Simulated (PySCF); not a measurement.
Choosing a molecule for a target property.

All species are isolated and taken at one optimised geometry, non-relativistic unless stated; the electronic structure was computed with PySCF and density fitting.

Dipoles, sizes and rotational constants follow the conformer. The torsions of the flexible species, by atom-mapped SMILES:
- `[CH2:1]=[C:2]1[CH2:3][C:4](=[O:5])[Si@@H:6]1[CH2:7][F:8]`: C4–Si6–C7–F8 -172°
- `[CH:1]#[C:2][Si@@H:3]([CH3:4])[C@@H:5]([F:6])[CH:7]=[O:8]`: C2–Si3–C5–F6 56°, Si3–C5–C7–O8 70°

Question: Wanted: HOMO energy between -7 eV and -6.5 eV (PBE0/def2-SVPD) and static isotropic polarisability above 70 au (PBE0/def2-SVPD), at GFN2-xTB geometries. Which candidate meets both?
A. `C1(=C)[Si@@H](CF)C(=O)C1` (C5H7FOSi)
B. `N=O` (HNO)
C. `Fc1c(Cl)sc2cc[nH]c12` (C6H3ClFNS)
D. `CC1=CC1(F)F` (C4H4F2)

Answer: A. Computed values:
| species | HOMO energy | static isotropic polarisability |
| --- | --- | --- |
| CC1=CC1(F)F (C4H4F2) | -8.26 eV | 46.6 au |
| N=O (HNO) | -7.17 eV | 14.3 au |
| C1(=C)[Si@@H](CF)C(=O)C1 (C5H7FOSi) | -6.86 eV | 88.9 au |
| Fc1c(Cl)sc2cc[nH]c12 (C6H3ClFNS) | -6.12 eV | 109.1 au |

Question: Wanted: lowest singlet excitation between 5.4 eV and 6.3 eV (TDDFT PBE0/def2-SVPD) and lowest triplet excitation (Tamm–Dancoff) above 4 eV (TDA PBE0/def2-SVPD), at GFN2-xTB geometries. Which candidate meets both?
A. `C=C1CC(=O)[Si@@H]1CF` (C5H7FOSi)
B. `N=O` (HNO)
C. `CC1=CC1(F)F` (C4H4F2)
D. `C#CC(C)(F)F` (C4H4F2)
E. `Fc1c(Cl)sc2cc[nH]c12` (C6H3ClFNS)
F. `C#C[Si@@H](C)[C@@H](F)C=O` (C5H7FOSi)

Answer: C. Computed values:
| species | lowest singlet excitation | lowest triplet excitation (Tamm–Dancoff) |
| --- | --- | --- |
| N=O (HNO) | 1.42 eV | 0.34 eV |
| C=C1CC(=O)[Si@@H]1CF (C5H7FOSi) | 2.99 eV | 2.36 eV |
| C#C[Si@@H](C)[C@@H](F)C=O (C5H7FOSi) | 4.22 eV | 3.60 eV |
| Fc1c(Cl)sc2cc[nH]c12 (C6H3ClFNS) | 4.80 eV | 3.30 eV |
| CC1=CC1(F)F (C4H4F2) | 6.05 eV | 4.98 eV |
| C#CC(C)(F)F (C4H4F2) | 6.52 eV | 5.26 eV |

Question: Wanted: electronic spatial extent ⟨r²⟩ about the centre of nuclear charge below 530 bohr² (PBE0/def2-SVPD) and HOMO–LUMO gap below 6 eV (PBE0/def2-SVPD), at GFN2-xTB geometries. Which candidate meets both?
A. `CC1=CC1(F)F` (C4H4F2)
B. `C#CC(C)(F)F` (C4H4F2)
C. `N=O` (HNO)
D. `Fc1c(Cl)sc2cc[nH]c12` (C6H3ClFNS)
E. `C#C[Si@@H](C)[C@@H](F)C=O` (C5H7FOSi)
F. `C=C1CC(=O)[Si@@H]1CF` (C5H7FOSi)

Answer: C. Computed values:
```csv
species,electronic spatial extent ⟨r²⟩ about the centre of nuclear charge,HOMO–LUMO gap
N=O (HNO),51 bohr²,4.16 eV
C#CC(C)(F)F (C4H4F2),522 bohr²,8.76 eV
CC1=CC1(F)F (C4H4F2),534 bohr²,7.87 eV
C=C1CC(=O)[Si@@H]1CF (C5H7FOSi),1278 bohr²,4.83 eV
C#C[Si@@H](C)[C@@H](F)C=O (C5H7FOSi),1296 bohr²,6.36 eV
Fc1c(Cl)sc2cc[nH]c12 (C6H3ClFNS),1816 bohr²,5.48 eV
```

Question: Wanted: dipole moment below 3 D (PBE0/def2-SVPD) and smallest rotational constant below 2 GHz (GFN2-xTB), at GFN2-xTB geometries. Which candidate meets both?
A. `N=O` (HNO)
B. `C=C1CC(=O)[Si@@H]1CF` (C5H7FOSi)
C. `C#CC(C)(F)F` (C4H4F2)
D. `CC1=CC1(F)F` (C4H4F2)

Answer: B. Computed values:
```csv
species,dipole moment,smallest rotational constant
N=O (HNO),1.76 D,39.561 GHz
C=C1CC(=O)[Si@@H]1CF (C5H7FOSi),1.93 D,0.878 GHz
C#CC(C)(F)F (C4H4F2),2.51 D,2.766 GHz
CC1=CC1(F)F (C4H4F2),3.42 D,2.578 GHz
```

Timing: 6 timed runs behind this (TDDFT PBE0/def2-SVPD; inputs of 3 to 15 atoms) needed 2.4 to 54 s of wall time each (median 42 s), on one thread of various AMD EPYC, Arm Neoverse and Intel Xeon processors (where recorded). Some hosts were shared, so the times are rough.
